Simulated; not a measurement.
Input file:

```yaml
crystal:
  periodic: [false, false, false]
  atoms:
    - {symbol: N, position_ang: [0.000000, 0.000000, 1.795300]}
    - {symbol: Al, position_ang: [0.000000, 0.000000, 0.000000]}
    - {symbol: N, position_ang: [0.000000, 0.000000, -1.795300]}
basis:
  gaussian: {orbitals: "6-31G*"}
total_charge: 1
magnetization: {spin_polarized: false, initial_magnetization: 4}
hamiltonian: {xc: pbe}
correlation: {method: sc_nevpt2, electrons: all, active_space: {window: {electrons: 6, orbitals: 6}}}
```

```sh
$ dft run in.yaml --threads 1 --pin off --events-out ev --progress --plain --max-ram 2393MiB
```

(1) One thing in this input was set wrong on purpose, beside settings that are merely unusual. What is the gravest fault, and what does the program do?

## Answers

(1) Active space on a functional. How the run ends: refused.
```
Error: invalid value for `correlation.active_space`: it starts from restricted Hartree–Fock orbitals; set hamiltonian.xc: hf without magnetization.spin_polarized
```

Timing: the calculation behind this (3 atoms in its input) lasted 0.03 s of wall time on one thread of Intel Xeon 6975P-C. The host was shared with other jobs. The program was a development build.
